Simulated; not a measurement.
Relaxing Pt3Rh

These are results of DFT PBE, scalar-relativistic, plane waves, PAW, not measurements. Cutoff 420 eV, Γ-centred k mesh, Gaussian smearing, no spin polarisation in the final step.

Pt3Rh was placed on the A15 structure type (Pm-3n, No. 223), with Rh in place of Si, Pt in place of Cr, at a guessed volume.

```yaml
crystal:
  lattice:
    - [4.96686, 0.00000, 0.00000]
    - [0.00000, 4.96686, 0.00000]
    - [0.00000, 0.00000, 4.96686]
  atoms:
    - { symbol: Rh, position: [0.00000, 0.00000, 0.00000] }
    - { symbol: Rh, position: [0.50000, 0.50000, 0.50000] }
    - { symbol: Pt, position: [0.00000, 0.50000, 0.25000] }
    - { symbol: Pt, position: [0.00000, 0.50000, 0.75000] }
    - { symbol: Pt, position: [0.25000, 0.00000, 0.50000] }
    - { symbol: Pt, position: [0.75000, 0.00000, 0.50000] }
    - { symbol: Pt, position: [0.50000, 0.75000, 0.00000] }
    - { symbol: Pt, position: [0.50000, 0.25000, 0.00000] }
```

Cell and atoms relax at zero pressure; the relaxation can't lower the symmetry of the start. After a coarse first stage the cell is made exact in the group found at 0.06 Å.

The zero of energy is the elements' standard structures at the same level; no fitted shifts are applied.

(1) Describe the relaxed structure.

(2) What are its volume, energy, density and gap?

Results:

(1) It keeps Pm-3n (No. 223). The result has the A15 structure. Conventional cell: a = 5.023 Å. Around Rh lie 12 Pt at 2.81 Å; around Pt lie 2 Pt at 2.51 Å, 4 Rh at 2.81 Å and 8 Pt at 3.08 Å.

```
Rh Pt
1.0
     5.02338    0.00000    0.00000
     0.00000    5.02338    0.00000
     0.00000    0.00000    5.02338
Rh Pt
2 6
Direct
  0.00000 0.00000 0.00000
  0.50000 0.50000 0.50000
  0.00000 0.50000 0.25000
  0.00000 0.50000 0.75000
  0.25000 0.00000 0.50000
  0.75000 0.00000 0.50000
  0.50000 0.75000 0.00000
  0.50000 0.25000 0.00000
```

(2) The volume per atom is 15.85 Å³. The density is 18.03 g/cm³ and the energy over the elements is 0.27 eV/atom. The gap on the 8×8×8 mesh is 0 eV (a metal).

The final run used a 8×8×8 mesh on its 8-atom cell and 0.10 eV smearing. The k mesh leaves about 4 meV/atom of noise in metals. Spin–orbit coupling is left out. Symmetry constrained the relaxation, so the result can be a saddle point.

Cost: 3 runs of about 1.1 core-minutes in all, on Intel Xeon 6975P-C (Granite Rapids) (shared hosts).